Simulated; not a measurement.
# C2H4Si: structure from calculated spectroscopic constants

These gas-phase data were calculated for one isomer of C2H4Si at BLYP-D3(BJ)/def2-SVP (harmonic, unscaled wavenumbers; equilibrium rotational constants with average atomic masses):

```
rotational constants            : 83.94, 4.711, 4.711 GHz
all wavenumbers above 1500 cm⁻¹ : 3381, 2174, 2174, 2173, 2080
```

Candidates:

(1) `C#C[SiH3]`, a singlet
(2) `C1C[Si]1`, a singlet
(3) `C1=C[SiH2]1`, a singlet

**Question.** Assign the data to one candidate and say why.

**Answer.** Candidate (1). The band at 3381 cm⁻¹ lies where the ≡C–H stretch is expected; (2), (3) have no mode between 3300 and 3560 cm⁻¹.

The same quantities for all candidates:

```
     rotational constants (GHz)   wavenumbers above 1500 cm⁻¹  E above the lowest, BLYP-D3(BJ)/def2-SVP (kcal/mol)
(1)         83.94, 4.711, 4.711  3381, 2174, 2174, 2173, 2080                                                  0.0
(2)         21.21, 9.964, 7.452        3083, 3064, 3006, 3000                                                  8.4
(3)         27.55, 9.666, 7.844  3109, 3084, 2180, 2167, 1518                                                  7.9
```

Harmonic stretches to hydrogen usually lie a few per cent above observed fundamentals. Programs: an electronic-structure code.

Timing: 6 timed runs behind this (inputs of 7 atoms) took 4.8 to 36 s of wall time each (median 9.5 s), on one thread of Arm Neoverse V1. Launch command: `dft run input.yaml --threads 1 --pin off --max-ram 2610MiB --events-out events.jsonl --progress --plain --runs-dir runs`. The hosts were shared with other jobs. The program was a development build.
